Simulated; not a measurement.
Rock-salt SrSe

Level of theory: HSE06+SOC (PAW).

Run with plane-wave cutoff 460 eV, 6×6×6 k mesh, Fermi–Dirac smearing 0.01 eV, PAW data made under PBE.

Cell: measured lattice: a = 6.234 Å, b = 6.234 Å, c = 6.234 Å, α = 90.00°, β = 90.00°, γ = 90.00°.

```yaml
band_gap: 2.91 eV (on the SCF k mesh) (indirect)
smallest_direct_gap_on_the_k_points_sampled: 3.56 eV
direct gap at Γ: 3.82 eV
```

Note: cell and atoms aren't relaxed at this level (pressure 0.8 GPa).

Static lattice: no zero-point or thermal effects.
